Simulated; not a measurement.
Input:

Input:
```yaml
crystal:
  periodic: [false, false, false]
  atoms:
    - {symbol: C, position_ang: [0.00521638, -0.17027709, -0.33328643]}
    - {symbol: C, position_ang: [-0.01052946, 0.18692732, 0.99931659]}
    - {symbol: F, position_ang: [1.10857734, -0.14681244, -1.04645536]}
    - {symbol: F, position_ang: [-1.08739666, -0.18149448, -1.06310615]}
    - {symbol: N, position_ang: [-0.02267823, 0.40783727, 2.14141037]}
basis:
  gaussian:
    orbitals: def2-TZVPD
hamiltonian:
  xc: {name: r2SCAN0}
magnetization: {spin_polarized: true, initial_magnetization: 1}
output: {forces: true}
```

**Question.** What final total energy does it print?

**Answer.** -330.49478 Eh (r2SCAN0/def2-TZVPD). The basis has 191 functions.
